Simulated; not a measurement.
Candidate structures and what became of them. Hydrogen peroxide, drawn as OO. Multiplicity 1 throughout.

Atoms are numbered as in this geometry, which each start damages in one way:

```xyz
4

O     -0.6313    -0.0090     0.3268
O      0.6308     0.0353    -0.3268
H     -1.2443    -0.0361    -0.4195
H      1.2449     0.0098     0.4195
```
Charge 0, spin multiplicity 1.

Calculation: frozen-core CCSD(T)/def2-TZVP, restricted.

|  | start | first stationary point | final structure | point group | ΔE (kcal/mol) |
|---|---|---|---|---|---|
| A | bond O1-O2 stretched by 0.9 A | minimum | same bonds | C2 | 0.0 |
| B | bond O2-H4 stretched by 0.5 A | minimum | same bonds | C2 | 0.0 |
| C | all coordinates scaled by 0.88 | minimum | same bonds | C2 | 0.0 |
| D | all coordinates scaled by 1.25 | minimum | same bonds | C2 | 0.0 |

ΔE is the electronic energy of the final structure above the lowest one found. Bonds are judged by distance (1.2 times the sum of covalent radii, 1.32 for bridging hydrogen, 1.5 where pieces are held stiffly; atoms across a flat four-ring of two O, N, S or halogen bridges, and doubly bridged s-block atoms, are not joined). A few starts can't show that the lowest structure is among them.
